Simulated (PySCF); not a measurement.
A series of substituents X on one scaffold: vinyl-X. All species are isolated molecules in the gas phase. One relaxed conformer stands for each flexible species; it need not be the lowest. Strings in code marks are SMILES.

The four lowest singlet excitations (Tamm–Dancoff). Method: PBE-D3(BJ)/def2-TZVP // B3LYP-D3(BJ)/def2-TZVP (PySCF 2.14.0). Excitations are Tamm–Dancoff values on a coarser integration grid. The basis has no diffuse functions, so Rydberg states are missing or too high.

```json
[
 {"state": "S1", "energy (eV)": "7.76", "wavelength (nm)": "160", "oscillator strength": "0.009"},
 {"state": "S2", "energy (eV)": "8.11", "wavelength (nm)": "153", "oscillator strength": "0.000"},
 {"state": "S3", "energy (eV)": "8.16", "wavelength (nm)": "152", "oscillator strength": "0.392"},
 {"state": "S4", "energy (eV)": "8.21", "wavelength (nm)": "151", "oscillator strength": "0.001"}
]
```

Question: Say which member gives these states.
(A) `C=CN(C)C` (C–C–N–C torsion 6°)
(B) `C#CC=C`
(C) `C=CC(C)=O` (C–C–C–O torsion 0°)
(D) `C=CF`

Answer: D, `C=CF`
